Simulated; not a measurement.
A run for the program: R-HF/def2-TZVPP on H2O (SMILES O).

Input:
```yaml
crystal:
  periodic: [false, false, false]
  atoms:
    - {symbol: O, position_ang: [-0.00055017, 0.11688585, 0.00000000]}
    - {symbol: H, position_ang: [-0.76280643, -0.47114422, 0.00000000]}
    - {symbol: H, position_ang: [0.76720777, -0.46394262, 0.00000000]}
basis:
  gaussian:
    orbitals: def2-TZVPP
hamiltonian:
  xc: {name: HF}
accuracy: high
relax: {f_tol: 0.0005, max_steps: 60}
scf: {lower_state_search: off}
output: {forces: true}
```

The log:

```
Functional definition: HF
[...]
these checks for a lower state are left out or cut short: stability, starts, cluster_reference, orbital_swaps, neighbouring_geometries, increment
integrals: 0.03 GiB planned
994 factors; integrals over basis functions are off by at most 2.0e-9 eV
mean field: 0.08 GiB planned
mean field evaluation 1: about -2067.9930 eV, gradient 3.3e1 eV
mean field evaluation 2: about -2067.9929 eV, gradient 3.3e1 eV
mean field evaluation 4: about -2069.7477 eV, gradient 1.4e0 eV
mean field evaluation 8: about -2069.7552 eV, gradient 2.8e-5 eV
mean field -2069.75518149 eV, -76.0620999892 hartree, gradient 1.0e-8 eV, S^2 0.000000; 0 other end points of the search recorded, 0 dependent functions left out
the calculation of the forces begins
reference -2069.75518149 eV, -76.0620999892 hartree; 5, 5 occupied and 54, 54 virtual orbitals, 994 factors
relax step   1: F+E_penalty+E_count = -2069.75518149 eV  Δ(F+E_penalty+E_count) = +0.000e0 eV  max|allowed force component| = 1.546e0 eV/Å  Δτ_max = 0.0000 Å  (21 SCF iters, accepted)
these checks for a lower state are left out or cut short: stability, starts, cluster_reference, orbital_swaps, neighbouring_geometries, increment
integrals: 0.03 GiB planned
994 factors; integrals over basis functions are off by at most 2.0e-9 eV
mean field: 0.08 GiB planned
mean field evaluation 16: about -2069.7831 eV, gradient 5.3e-7 eV
mean field -2069.78308349 eV, -76.0631253687 hartree, gradient 2.7e-8 eV, S^2 0.000000; 0 other end points of the search recorded, 0 dependent functions left out
the calculation of the forces begins
reference -2069.78308349 eV, -76.0631253687 hartree; 5, 5 occupied and 54, 54 virtual orbitals, 994 factors
relax step   2: F+E_penalty+E_count = -2069.78308349 eV  Δ(F+E_penalty+E_count) = -2.790e-2 eV  max|allowed force component| = 3.803e-1 eV/Å  Δτ_max = 0.0148 Å  (21 SCF iters, accepted)
these checks for a lower state are left out or cut short: stability, starts, cluster_reference, orbital_swaps, neighbouring_geometries, increment
integrals: 0.03 GiB planned
994 factors; integrals over basis functions are off by at most 2.0e-9 eV
mean field: 0.08 GiB planned
mean field -2069.78435408 eV, -76.0631720623 hartree, gradient 1.2e-8 eV, S^2 0.000000; 0 other end points of the search recorded, 0 dependent functions left out
the calculation of the forces begins
reference -2069.78435408 eV, -76.0631720623 hartree; 5, 5 occupied and 54, 54 virtual orbitals, 994 factors
relax step   3: F+E_penalty+E_count = -2069.78435408 eV  Δ(F+E_penalty+E_count) = -1.271e-3 eV  max|allowed force component| = 5.223e-2 eV/Å  Δτ_max = 0.0035 Å  (22 SCF iters, accepted)
these checks for a lower state are left out or cut short: stability, starts, cluster_reference, orbital_swaps, neighbouring_geometries, increment
integrals: 0.03 GiB planned
994 factors; integrals over basis functions are off by at most 2.0e-9 eV
mean field: 0.08 GiB planned
mean field evaluation 32: about -2069.7845 eV, gradient 8.8e-5 eV
mean field -2069.78452860 eV, -76.0631784758 hartree, gradient 1.2e-8 eV, S^2 0.000000; 0 other end points of the search recorded, 0 dependent functions left out
the calculation of the forces begins
reference -2069.78452860 eV, -76.0631784758 hartree; 5, 5 occupied and 54, 54 virtual orbitals, 994 factors
relax step   4: F+E_penalty+E_count = -2069.78452860 eV  Δ(F+E_penalty+E_count) = -1.745e-4 eV  max|allowed force component| = 9.350e-4 eV/Å  Δτ_max = 0.0026 Å  (16 SCF iters, accepted)
these checks for a lower state are left out or cut short: stability, starts, cluster_reference, orbital_swaps, neighbouring_geometries, increment
integrals: 0.03 GiB planned
994 factors; integrals over basis functions are off by at most 2.0e-9 eV
mean field: 0.08 GiB planned
mean field -2069.78452864 eV, -76.0631784771 hartree, gradient 1.9e-8 eV, S^2 0.000000; 0 other end points of the search recorded, 0 dependent functions left out
the calculation of the forces begins
reference -2069.78452864 eV, -76.0631784771 hartree; 5, 5 occupied and 54, 54 virtual orbitals, 994 factors
relax step   5: F+E_penalty+E_count = -2069.78452864 eV  Δ(F+E_penalty+E_count) = -3.517e-8 eV  max|allowed force component| = 2.341e-6 eV/Å  Δτ_max = 0.0000 Å  (12 SCF iters, accepted)
Total energy: -2069.78452864 eV, -76.0631784771 hartree
Atom 0 at    -0.000486     0.103349     0.000000 Å, force    -0.000000     0.000000    -0.000000 eV/Å
Atom 1 at    -0.749713    -0.464314    -0.000000 Å, force    -0.000002    -0.000000     0.000000 eV/Å
Atom 2 at     0.754050    -0.457236    -0.000000 Å, force     0.000002    -0.000000     0.000000 eV/Å
Dipole moment:     0.001967    -0.417833    -0.000000 e Å
Checks for a lower state left out: stability, starts, cluster_reference, orbital_swaps, neighbouring_geometries, increment
```

The calculation finished and met its thresholds.

Cost: very roughly 7 core-seconds.
